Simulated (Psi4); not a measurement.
# UMN15/cc-pwCVTZ (sweep point 5) run of [C2H4]+ (SMILES [CH2][CH2+])

What is the vertical doublet–quartet gap of [C2H4]+ at UMN15/cc-pwCVTZ (sweep point 5)? 

The calculation is run with Psi4 1.11.

## (1) The structure to begin with

The species is [C2H4]+ (6 atoms), meant as a doublet with charge +1. As SMILES, `[CH2][CH2+]`. The coordinates come from a GFN2-xTB relaxation. This is one conformer, not always the lowest.

Bond lengths: C1–C2 1.307 Å, C1–H3 1.097 Å, C1–H4 1.098 Å, C2–H5 1.097 Å, C2–H6 1.097 Å. Angles: C1–C2–H5 125.0°, C1–C2–H6 125.1°, C2–C1–H3 125.1°, C2–C1–H4 125.0°, H5–C2–H6 109.9°, H3–C1–H4 109.9°.

## (2) The energy at UMN15/cc-pwCVTZ (sweep point 5)

File c2h4.dat:

```
memory 1.6 GB

molecule m {
  1 2
  C     -0.161720    -0.630520    -0.058830
  C      0.161070     0.630500     0.058990
  H     -1.053630    -1.096470     0.377870
  H      0.421130    -1.380370    -0.609050
  H      0.716390     1.210870    -0.688350
  H     -0.083230     1.265990     0.919370
  symmetry c1
}

set basis cc-pwCVTZ
set reference uks
set puream true
set scf_type pk
set dft_radial_points 99
set dft_spherical_points 590
set maxiter 150

energy('mn15')
```

Started as:

```
$ psi4 c2h4.dat c2h4.out -n 1
```

c2h4.out:

```text
[...]
  Running in c1 symmetry.
[...]
  Nuclear repulsion =   33.435096270271131
[...]
  Multiplicity = 2
[...]
  Nalpha       = 8
  Nbeta        = 7
[...]
    Number of basis functions: 142
[...]
   @UKS iter   1:   -78.06120639380735   -1.58305e-01   2.63896e-03 ADIIS/DIIS
[...]
   @UKS iter   8:   -78.13223742844393   -6.53997e-08   4.43409e-07 DIIS
[...]
   @S^2 Observed:                7.532209107E-01
[...]
    Orbital Energies [Eh]
    ---------------------
    Alpha Occupied:
       1A    -10.409776     2A    -10.408454     3A     -1.152508
       4A     -0.936504     5A     -0.812265     6A     -0.797200
       7A     -0.710835     8A     -0.626594
    Alpha Virtual:
       9A     -0.302498    10A     -0.107537    11A     -0.096206
      12A     -0.084685    13A     -0.006809    14A      0.042956
      15A      0.057285    16A      0.078546    17A      0.083441
      18A      0.097518    19A      0.167801    20A      0.172120
      21A      0.263282    22A      0.270163    23A      0.292683
      24A      0.310948    25A      0.320386    26A      0.329736
[...]
  @UKS Final Energy:   -78.13223742844393
   => Energetics <=
    Nuclear Repulsion Energy =             33.4350962702711314
    One-Electron Energy =                -165.2580191381326813
    Two-Electron Energy =                  60.5364909779798808
    DFT Exchange-Correlation Energy =      -6.8458055385622449
    Empirical Dispersion Energy =           0.0000000000000000
    VV10 Nonlocal Energy =                  0.0000000000000000
    Total Energy =                        -78.1322374284439292
[...]
 Multipole Moments:
 ------------------------------------------------------------------------------------
     Multipole            Electronic (a.u.)      Nuclear  (a.u.)        Total (a.u.)
 ------------------------------------------------------------------------------------
 L = 1.  Multiply by 2.5417464519 to convert [e a0] to [Debye]
 Dipole X            :         -0.0011223            0.0015732            0.0004509
 Dipole Y            :         -0.0000842            0.0000482           -0.0000360
 Dipole Z            :          0.0002411           -0.0003853           -0.0001441
 Magnitude           :                                                    0.0004748
[...]
```

Run time: 41 s. Hardware: 1 thread of AMD EPYC 9R45 (Zen 5), shared host; peak memory 1.1 GiB.

## (3) The quartet

File input.dat:

```
memory 1600 MB

molecule {
  1 4
  C     -0.161720    -0.630520    -0.058830
  C      0.161070     0.630500     0.058990
  H     -1.053630    -1.096470     0.377870
  H      0.421130    -1.380370    -0.609050
  H      0.716390     1.210870    -0.688350
  H     -0.083230     1.265990     0.919370
  units angstrom
  symmetry c1
}

set basis cc-pwCVTZ
set reference uks
set puream true
set scf_type pk
set dft_radial_points 99
set dft_spherical_points 590
set maxiter 150

energy_value = energy('mn15')
print_variables()
```

Started as:

```
$ psi4 -i input.dat -o output.dat -n 1
```

output.dat:

```text
[...]
  Running in c1 symmetry.
[...]
  Nuclear repulsion =   33.435096270271131
[...]
  Multiplicity = 4
[...]
  Nalpha       = 9
  Nbeta        = 6
[...]
    Number of basis functions: 142
[...]
   @UKS iter   1:   -77.81887523582441    8.40262e-02   2.79611e-03 DIIS/ADIIS
[...]
   @UKS iter   6:   -77.88920909956835   -1.33796e-07   6.06358e-07 DIIS
[...]
   @S^2 Observed:                3.753185700E+00
[...]
    Orbital Energies [Eh]
    ---------------------
    Alpha Occupied:
       1A    -10.386113     2A    -10.384885     3A     -1.160403
       4A     -0.960477     5A     -0.833008     6A     -0.812484
       7A     -0.742378     8A     -0.645566     9A     -0.454686
    Alpha Virtual:
      10A     -0.118439    11A     -0.111764    12A     -0.096324
      13A     -0.021559    14A      0.041366    15A      0.044019
      16A      0.067792    17A      0.077044    18A      0.082612
      19A      0.148610    20A      0.154726    21A      0.253494
      22A      0.254560    23A      0.281130    24A      0.288948
      25A      0.313408    26A      0.313813    27A      0.346232
[...]
  @UKS Final Energy:   -77.88920909956835
   => Energetics <=
    Nuclear Repulsion Energy =             33.4350962702711314
    One-Electron Energy =                -165.1042119114321167
    Two-Electron Energy =                  60.6198980544360069
    DFT Exchange-Correlation Energy =      -6.8399915128433477
    Empirical Dispersion Energy =           0.0000000000000000
    VV10 Nonlocal Energy =                  0.0000000000000000
    Total Energy =                        -77.8892090995683475
[...]
 Multipole Moments:
 ------------------------------------------------------------------------------------
     Multipole            Electronic (a.u.)      Nuclear  (a.u.)        Total (a.u.)
 ------------------------------------------------------------------------------------
 L = 1.  Multiply by 2.5417464519 to convert [e a0] to [Debye]
 Dipole X            :         -0.0005697            0.0015732            0.0010035
 Dipole Y            :          0.0000955            0.0000482            0.0001437
 Dipole Z            :          0.0002379           -0.0003853           -0.0001473
 Magnitude           :                                                    0.0010244
[...]
```

Wall time 32 s (1 thread of AMD EPYC 9R45 (Zen 5), shared host); peak memory 1.1 GiB.

## (4) Outcome

At UMN15/cc-pwCVTZ (sweep point 5):

```
                                        quantity         value
                           doublet: total energy  -78.13224 Eh
     doublet: HOMO energy (highest over α and β)     -17.05 eV
      doublet: LUMO energy (lowest over α and β)     -11.82 eV
                                   doublet: ⟨S²⟩         0.753
                           quartet: total energy  -77.88921 Eh
     quartet: HOMO energy (highest over α and β)     -12.37 eV
                                   quartet: ⟨S²⟩         3.753
vertical energy of the quartet above the doublet      6.613 eV
```

What this shows: At this shape the quartet lies 6.61 eV (153 kcal/mol) above the doublet.
